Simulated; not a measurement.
Starting geometry of a relaxation: CH3Cl, start shape: trigonal monopyramidal, H at the apex.

```xyz
5

C      0.0706     0.1223    -0.2127
H      0.0706     0.1223     0.8510
H      1.1343     0.1223    -0.2127
H     -0.4613     1.0435    -0.2127
Cl    -0.8142    -1.4102    -0.2127
```
Charge 0, spin multiplicity 1.

**Question.** Describe the outcome of relaxing it with PBE/def2-TZVP, restricted.

**Answer.** After 6 energy evaluations the energy has fallen by 28.3 kcal/mol and the intended bonds are there, in a shape that is tetrahedral. The end point (C3v): minimum.

Final distances C1–H2 1.095 Å, C1–H3 1.095 Å, C1–H4 1.095 Å, C1–Cl5 1.790 Å; angles at C1 109, 109, 109, 110, 110, 110°.

Bonds are judged by distance (1.2 times the sum of covalent radii, 1.32 for bridging hydrogen, 1.5 where pieces are held stiffly; atoms across a flat four-ring of two O, N, S or halogen bridges, and doubly bridged s-block atoms, are not joined).
